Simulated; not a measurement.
## Other spins and charges of SiAs, doublet at one geometry

Geometry (PBE0/def2-TZVP stationary point for this spin):

```xyz
2

Si    0.0000    0.0000    0.0000
As    0.0000    0.0000    2.1726
```

Basis cc-pVTZ. Only valence electrons are correlated (noble-gas cores and the filled d shells of p-block atoms frozen). Prefix R: restricted or restricted open-shell reference; prefix U: unrestricted. Active spaces: valence = (9e, 8o) chosen from the atoms' valence shells. No spin–orbit coupling is included, and no scalar relativity.

Gaps are energies of the second state less the first, at fixed atoms, for a selection of the levels run; each method lands on the state that its own search finds for that charge and spin.

Unrestricted rows (U, and Kohn–Sham where it breaks symmetry) aren't spin-pure: their determinants' ⟨S²⟩ exceeds S(S+1) by up to 0.14, so they mix in states of higher spin. Coupled cluster chose its determinant by a search with trial CCSD, here up to 0.12 eV above the lowest Hartree–Fock solution of its kind, and MP2 stands on that determinant too. For open shells CISD is restricted-active-space CI with the open shells as a complete middle space. A value is left out where its run failed or describes another state than the reference as far as symmetry and spin tell, or, spin-broken singlets apart, can't be checked.

Removing an electron, to the triplet: 8.722 eV at UCCSDT(Q).

```tsv
level	gap (eV)	error (meV)	⟨S²⟩ where 0.1 over S(S+1) (first / second)
UMP2	8.506	-216	0.89 / –
CISD	8.354	-368	– / –
UCCSD	8.540	-182	0.89 / –
UCCSD(T)	8.693	-29	0.89 / –
BCCD(T)	8.704	-18	– / –
UCCSDT	8.699	-23	0.89 / –
CASSCF (valence space)	7.807	-915	– / –
NEVPT2 (valence space)	8.560	-162	– / –
MRCISD (valence space)	8.581	-141	– / –
MRCISD+Q (valence space)	8.716	-6	– / –
PBE0	8.689	-33	– / –
```

Functionals correlate the shells that the reference freezes, so part of their error here is the reference's.

Full CI isn't at hand for all of this; UCCSDT(Q) serves as the reference, and is uncertain by the last step of the cluster series or more. The frozen core follows each run's orbitals, which can shift R against U totals by a few meV for light atoms and by up to 0.1 eV past Ca.

Timing: 74 timed runs behind this (inputs of 2 atoms) took 4.1 s to 3.1 min of wall time each (median 18 s), on one thread of Arm Neoverse V1. For example: PBE/cc-pVTZ (4 runs), 8.5 to 25 s each; PBE0/cc-pVTZ (5 runs), 7 to 27 s each; BCCD(T)/cc-pVTZ (4 runs), 6 to 26 s each; CCSD(T)/cc-pVTZ (8 runs), 7.5 to 86 s each; CCSDT(Q)/cc-pVTZ (8 runs), 26 s to 3.1 min each. Launch command: `dft run in.yaml --threads 1 --pin off --events-out ev --progress --plain --max-ram 2393MiB`. Each time covers all that its run computed. The hosts were shared, and the program was a development build.
